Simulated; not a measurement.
# BClH2O: molecular dynamics

Aim: follow the molecule's vibrations and see whether its bonds hold. The start is relaxed first. Runs: 166 steps of 0.5 fs under a Langevin thermostat at 50 K; 40 steps of 4 fs under a Langevin thermostat at 500 K; 166 steps of 1 fs at constant energy, with velocities drawn for 200 K. SMILES of the start: OBCl.

All numbers below are computed with an electronic-structure code (RKS PBE0-D4/def2-SVP).

**1. The system as given**

Bond lengths: B1–H2 1.190 Å, B1–Cl3 1.860 Å, B1–O4 1.410 Å, O4–H5 1.010 Å. Angles: H2–B1–Cl3 120.0°, H2–B1–O4 120.0°, Cl3–B1–O4 120.0°, B1–O4–H5 109.5°.

As a file:

```xyz
5

B     0.0000    0.0000    0.0000
H     0.0000    0.0000    1.1900
Cl    1.6108    0.0000   -0.9300
O    -1.2211    0.0000   -0.7050
H    -1.7308   -0.8467   -0.4965
```

**2. Relaxing the start**

input.yaml

```yaml
crystal:
  periodic: [false, false, false]
  atoms:
    - { symbol: B, position_ang: [0.0, 0.0, 0.0] }
    - { symbol: H, position_ang: [0.0, 0.0, 1.19] }
    - { symbol: Cl, position_ang: [1.6108, 0.0, -0.93] }
    - { symbol: O, position_ang: [-1.2211, 0.0, -0.705] }
    - { symbol: H, position_ang: [-1.7308, -0.8467, -0.4965] }
basis:
  gaussian: { orbitals: def2-SVP }
hamiltonian:
  xc: pbe0
  dispersion: d4
relax:
  f_tol: 0.02
  max_steps: 40
```

Command:

```sh
$ dft run input.yaml --threads 1 --pin off --max-ram 2048MiB --backend cpu --events-out ev --progress --plain --runs-dir out
```

Standard output (excerpt; [...] marks lines left out):

```text
Warning: RAYON_NUM_THREADS=1 ignored (pool sized by the plan → 1); use --threads N
[...]
Functional definition: PBE0
[...]
585 factors; integrals over basis functions are off by at most 4.7e-4 eV
[...]
mean field -15267.02583603 eV, -561.0528511124 hartree, gradient 2.1e-5 eV, S^2 0.000000; 0 other end points of the search recorded, 0 dependent functions left out
[...]
reference -15267.02585448 eV, -561.0528517904 hartree; 16, 16 occupied and 40, 40 virtual orbitals, 585 factors
relax step   1: F+E_penalty+E_count = -15267.07932697 eV  Δ(F+E_penalty+E_count) = +0.000e0 eV  max|allowed force component| = 2.200e0 eV/Å  Δτ_max = 0.0000 Å  (23 SCF iters, accepted)
[...]
relax step   5: F+E_penalty+E_count = -15267.72731471 eV  Δ(F+E_penalty+E_count) = -1.785e-2 eV  max|allowed force component| = 4.210e-1 eV/Å  Δτ_max = 0.0498 Å  (24 SCF iters, accepted)
[...]
relax step   6: F+E_penalty+E_count = -15267.73321129 eV  Δ(F+E_penalty+E_count) = -5.897e-3 eV  max|allowed force component| = 1.764e-2 eV/Å  Δτ_max = 0.0201 Å  (24 SCF iters, accepted)
585 factors; integrals over basis functions are off by at most 4.8e-4 eV
[...]
mean field -15267.67898950 eV, -561.0768540595 hartree, gradient 1.3e-5 eV, S^2 0.000000; 1 other end points of the search recorded, 0 dependent functions left out
[...]
reference -15267.67900774 eV, -561.0768547299 hartree; 16, 16 occupied and 40, 40 virtual orbitals, 585 factors
Total energy: -15267.73322954 eV, -561.0788473442 hartree
Atom 0 at     0.024009    -0.107976    -0.065716 Å, force    -0.017637    -0.000786     0.006678 eV/Å
Atom 1 at    -0.016932    -0.105370     1.140506 Å, force     0.008250     0.000053     0.007090 eV/Å
Atom 2 at     1.554703     0.199644    -0.868227 Å, force     0.010336     0.002366    -0.002107 eV/Å
Atom 3 at    -1.052578    -0.335848    -0.831380 Å, force    -0.006438    -0.005200    -0.016460 eV/Å
Atom 4 at    -1.850301    -0.497150    -0.316684 Å, force     0.005489     0.003566     0.004800 eV/Å
Dipole moment:    -0.444250    -0.089682     0.265662 e Å
```

It took 4.9 s on 1 thread of Intel Xeon 6975P-C (Granite Rapids), shared host; peak memory 0.14 GiB.

Step by step:

```tsv
step	energy from step 1 (eV)	largest force component (eV/Å)
1	0.0000	2.2005
2	-0.2704	2.4289
3	-0.4369	2.8302
4	-0.6301	0.7938
5	-0.6480	0.4210
6	-0.6539	0.0176
```

Step 1 is the start.

After: Bond lengths: B1–H2 1.207 Å, B1–Cl3 1.755 Å, B1–O4 1.341 Å, O4–H5 0.963 Å. Angles: H2–B1–Cl3 119.1°, H2–B1–O4 123.0°, Cl3–B1–O4 118.0°, B1–O4–H5 112.9°.

**3. Run 1**

166 steps of 0.5 fs under a Langevin thermostat at 50 K, from the relaxed start.

input.yaml

```yaml
crystal:
  periodic: [false, false, false]
  atoms:
    - { symbol: B, position_ang: [0.024009, -0.107976, -0.065716] }
    - { symbol: H, position_ang: [-0.016932, -0.10537, 1.140506] }
    - { symbol: Cl, position_ang: [1.554703, 0.199644, -0.868227] }
    - { symbol: O, position_ang: [-1.052578, -0.335848, -0.83138] }
    - { symbol: H, position_ang: [-1.850301, -0.49715, -0.316684] }
basis:
  gaussian: { orbitals: def2-SVP }
hamiltonian:
  xc: pbe0
  dispersion: d4
md:
  timestep: 0.5
  n_steps: 166
  ensemble: nvt_langevin
  temperature: 50.0
  initial_velocities: maxwell_boltzmann
  seed: 708372
  friction: 0.5
```

Command:

```sh
$ dft run input.yaml --threads 1 --pin off --max-ram 2048MiB --backend cpu --events-out ev --progress --plain --runs-dir out
```

Standard output (excerpt; [...] marks lines left out):

```text
Warning: RAYON_NUM_THREADS=1 ignored (pool sized by the plan → 1); use --threads N
[...]
Functional definition: PBE0
[...]
584 factors; integrals over basis functions are off by at most 4.6e-4 eV
[...]
mean field -15267.67899107 eV, -561.0768541174 hartree, gradient 7.3e-6 eV, S^2 0.000000; 0 other end points of the search recorded, 0 dependent functions left out
[...]
reference -15267.67900928 eV, -561.0768547865 hartree; 16, 16 occupied and 40, 40 virtual orbitals, 584 factors
md step     0: t =     0.00 fs  T =    40.0 K  F+E_penalty+E_count = -15267.73321287 eV  E_kin = 0.025852 eV  (22 SCF iters)
[...]
md step    21: t =    10.50 fs  T =    34.2 K  F+E_penalty+E_count = -15267.70690038 eV  E_kin = 0.022116 eV  (21 SCF iters)
[...]
md step    42: t =    21.00 fs  T =    15.8 K  F+E_penalty+E_count = -15267.70113298 eV  E_kin = 0.010183 eV  (20 SCF iters)
[...]
md step    63: t =    31.50 fs  T =    53.1 K  F+E_penalty+E_count = -15267.71213176 eV  E_kin = 0.034295 eV  (23 SCF iters)
[...]
md step    82: t =    41.00 fs  T =    24.6 K  F+E_penalty+E_count = -15267.71585107 eV  E_kin = 0.015897 eV  (20 SCF iters)
md step    83: t =    41.50 fs  T =    37.2 K  F+E_penalty+E_count = -15267.71686199 eV  E_kin = 0.024043 eV  (21 SCF iters)
```

**4. More of the same log: dynamics from the start**

The log, continued (excerpt; [...] marks lines left out):

```text
md step    84: t =    42.00 fs  T =    30.9 K  F+E_penalty+E_count = -15267.71804576 eV  E_kin = 0.019964 eV  (20 SCF iters)
[...]
md step   104: t =    52.00 fs  T =    84.0 K  F+E_penalty+E_count = -15267.71353883 eV  E_kin = 0.054313 eV  (20 SCF iters)
[...]
md step   124: t =    62.00 fs  T =    67.3 K  F+E_penalty+E_count = -15267.71299740 eV  E_kin = 0.043469 eV  (22 SCF iters)
[...]
md step   144: t =    72.00 fs  T =    33.4 K  F+E_penalty+E_count = -15267.70450958 eV  E_kin = 0.021614 eV  (20 SCF iters)
[...]
md step   164: t =    82.00 fs  T =    71.9 K  F+E_penalty+E_count = -15267.70014792 eV  E_kin = 0.046486 eV  (21 SCF iters)
[...]
md step   165: t =    82.50 fs  T =    56.1 K  F+E_penalty+E_count = -15267.69888180 eV  E_kin = 0.036244 eV  (22 SCF iters)
[...]
md step   166: t =    83.00 fs  T =    36.6 K  F+E_penalty+E_count = -15267.69895636 eV  E_kin = 0.023658 eV  (24 SCF iters)
Total energy: -15267.69897456 eV, -561.0775884969 hartree
Atom 0 at     0.004486    -0.099158    -0.041031 Å, force    -0.516299     0.489548    -0.091133 eV/Å
Atom 1 at    -0.059831     0.052780     1.169217 Å, force     0.095625    -0.211221    -0.303649 eV/Å
Atom 2 at     1.523292     0.191400    -0.874249 Å, force     0.006438    -0.194066     0.071329 eV/Å
Atom 3 at    -1.091216    -0.335126    -0.799899 Å, force    -0.145208     0.050199     0.725079 eV/Å
Atom 4 at    -1.903599    -0.332017    -0.257015 Å, force     0.559444    -0.134459    -0.401625 eV/Å
Dipole moment:    -0.429118    -0.043673     0.277890 e Å
```

It took 94 s on 1 thread of Intel Xeon 6975P-C (Granite Rapids), shared host; peak memory 0.12 GiB.

**5. The trajectory**

One step in 7; energies are changes from step 0:

```tsv
time (fs)	T (K)	potential energy change (meV/atom)
0.0	40	0.0
3.5	88	3.9
7.0	57	5.3
10.5	34	5.3
14.0	58	3.0
17.5	92	5.6
21.0	16	6.4
24.5	98	5.0
28.0	33	3.8
31.5	53	4.2
35.0	34	6.1
38.5	64	6.0
42.0	31	3.0
45.5	57	2.8
49.0	82	4.6
52.5	71	3.6
56.0	35	6.0
59.5	39	3.5
63.0	72	4.6
66.5	34	5.5
70.0	74	5.1
73.5	71	6.2
77.0	27	5.6
80.5	33	6.1
83.0	37	6.9
```

time (fs), T (K) and a bar:
```
      0.0         40 ########
      3.5         88 ###########################
      7.0         57 ###############
     11.0         28 ###
     14.5         63 #################
     18.0         95 ##############################
     21.5         25 ##
     25.5         63 #################
     29.0         45 ##########
     32.5         51 ############
     36.0         48 ###########
     39.5         32 ####
     43.5         47 ##########
     47.0         52 ############
     50.5         44 #########
     54.0         67 ###################
     57.5         61 ################
     61.5         52 #############
     65.0         81 ########################
     68.5         41 ########
     72.0         33 #####
     76.0         45 ##########
     79.5         21 
     83.0         37 ######
```

**6. Positions and forces**

Positions (Å) and forces (eV/Å):

```xyz
5
time_fs=10.5 T=34 dE=0.0263
B     0.008   -0.106   -0.065    0.931   -0.169    0.128
H     0.037   -0.170    1.147   -0.216    0.111   -0.152
Cl    1.564    0.197   -0.869   -0.399   -0.004    0.094
O    -1.065   -0.327   -0.824   -0.966   -0.018    0.480
H    -1.864   -0.474   -0.275    0.651    0.079   -0.550
5
time_fs=21.0 T=16 dE=0.0321
B     0.017   -0.097   -0.060   -0.100   -0.007   -0.565
H     0.086   -0.071    1.135   -0.394   -0.065    0.223
Cl    1.552    0.198   -0.876   -0.133   -0.053   -0.122
O    -1.079   -0.316   -0.823    0.486    0.154    0.356
H    -1.905   -0.424   -0.339    0.141   -0.028    0.108
5
time_fs=31.0 T=41 dE=0.0178
B     0.020   -0.101   -0.062   -0.207    0.054    0.477
H     0.036   -0.071    1.155   -0.180   -0.066   -0.246
Cl    1.546    0.186   -0.868    0.140   -0.006   -0.201
O    -1.072   -0.313   -0.810    0.151    0.019   -0.265
H    -1.905   -0.445   -0.351    0.096   -0.001    0.234
5
time_fs=41.5 T=37 dE=0.0164
B     0.017   -0.090   -0.057   -0.125    0.044    0.345
H     0.042   -0.031    1.155   -0.228   -0.063   -0.159
Cl    1.541    0.189   -0.870    0.134   -0.011   -0.208
O    -1.071   -0.333   -0.801   -0.051    0.016   -0.070
H    -1.904   -0.446   -0.327    0.271    0.013    0.091
5
time_fs=52.0 T=84 dE=0.0197
B     0.025   -0.113   -0.055   -0.330    0.268    0.340
H    -0.016   -0.027    1.147    0.026   -0.090    0.048
Cl    1.539    0.183   -0.866    0.310   -0.066   -0.182
O    -1.061   -0.342   -0.800   -0.677   -0.070   -0.004
H    -1.901   -0.393   -0.307    0.671   -0.042   -0.201
5
time_fs=62.0 T=67 dE=0.0202
B     0.008   -0.101   -0.034   -0.103    0.110   -0.206
H    -0.048   -0.056    1.171    0.101    0.013    0.003
Cl    1.530    0.188   -0.873   -0.048   -0.111    0.160
O    -1.071   -0.327   -0.799   -0.472    0.153    0.271
H    -1.907   -0.323   -0.299    0.523   -0.165   -0.227
5
time_fs=72.5 T=61 dE=0.0293
B    -0.008   -0.090   -0.024   -0.213    0.182   -0.857
H    -0.071   -0.003    1.175    0.086   -0.045    0.033
Cl    1.531    0.195   -0.875   -0.415   -0.191    0.382
O    -1.087   -0.332   -0.809    0.168    0.175    0.571
H    -1.923   -0.345   -0.317    0.373   -0.122   -0.129
5
time_fs=83.0 T=37 dE=0.0343
B     0.004   -0.099   -0.041   -0.516    0.489   -0.091
H    -0.060    0.053    1.169    0.096   -0.211   -0.304
Cl    1.523    0.191   -0.874    0.006   -0.194    0.071
O    -1.091   -0.335   -0.800   -0.145    0.050    0.725
H    -1.904   -0.332   -0.257    0.559   -0.135   -0.402
```

On run 1: Against a set 50 K the second half averages 52 K with a spread of 20 K. A friction of 0.5 per fs wipes out velocities within 2 fs: the temperature is held, but the motion is overdamped and says nothing of rates. The bonds all hold.

**7. Run 2**

40 steps of 4 fs under a Langevin thermostat at 500 K, from the relaxed start.

input.yaml: that of step 3 with these lines changed.

```diff
@@ -14,8 +14,8 @@
 md:
-  timestep: 0.5
-  n_steps: 166
+  timestep: 4.0
+  n_steps: 40
   ensemble: nvt_langevin
-  temperature: 50.0
+  temperature: 500.0
   initial_velocities: maxwell_boltzmann
-  seed: 708372
-  friction: 0.5
+  seed: 677403
+  friction: 0.005
```

Command:

```sh
$ dft run input.yaml --threads 1 --pin off --max-ram 2048MiB --backend cpu --events-out ev --progress --plain --runs-dir out
```

Standard output (excerpt; [...] marks lines left out):

```text
Warning: RAYON_NUM_THREADS=1 ignored (pool sized by the plan → 1); use --threads N
[...]
Functional definition: PBE0
[...]
584 factors; integrals over basis functions are off by at most 4.6e-4 eV
[...]
mean field -15267.67899107 eV, -561.0768541174 hartree, gradient 7.3e-6 eV, S^2 0.000000; 0 other end points of the search recorded, 0 dependent functions left out
[...]
reference -15267.67900928 eV, -561.0768547865 hartree; 16, 16 occupied and 40, 40 virtual orbitals, 584 factors
md step     0: t =     0.00 fs  T =   400.0 K  F+E_penalty+E_count = -15267.73321287 eV  E_kin = 0.258520 eV  (22 SCF iters)
[...]
md step    10: t =    40.00 fs  T = 189275.0 K  F+E_penalty+E_count = -15246.44324124 eV  E_kin = 122.328449 eV  (90 SCF iters, 33 dispersion substeps)
[...]
md step    20: t =    80.00 fs  T = 117569.3 K  F+E_penalty+E_count = -15240.17641587 eV  E_kin = 75.985050 eV  (679 SCF iters, 33 dispersion substeps)
[...]
md step    30: t =   120.00 fs  T = 75241.5 K  F+E_penalty+E_count = -15239.98279121 eV  E_kin = 48.628611 eV  (498 SCF iters, 33 dispersion substeps)
[...]
md step    39: t =   156.00 fs  T = 49434.5 K  F+E_penalty+E_count = -15239.92733219 eV  E_kin = 31.949536 eV  (544 SCF iters)
[...]
md step    40: t =   160.00 fs  T = 47727.4 K  F+E_penalty+E_count = -15239.92318019 eV  E_kin = 30.846214 eV  (1427 SCF iters)
Total energy: -15239.92324217 eV, -560.0568491589 hartree
Atom 0 at   -13.642957    -3.977999    -5.307683 Å, force     0.010674     0.003391     0.004579 eV/Å
Atom 1 at    -2.768584     5.968034    98.336591 Å, force    -0.000139    -0.000030    -0.000083 eV/Å
Atom 2 at    10.284523     2.432336    -3.752165 Å, force    -0.003970    -0.001087    -0.000430 eV/Å
Atom 3 at    -5.926750    -1.245417     0.068327 Å, force    -0.006706    -0.002304    -0.004145 eV/Å
Atom 4 at   -91.334838   -13.099592    46.867383 Å, force     0.000142     0.000030     0.000079 eV/Å
Dipole moment:    -6.590493    -1.965247    -2.010483 e Å
```

It took 2.2 min on 1 thread of Intel Xeon 6975P-C (Granite Rapids), shared host; peak memory 0.14 GiB.

(Part 1 of 2 ends here.)
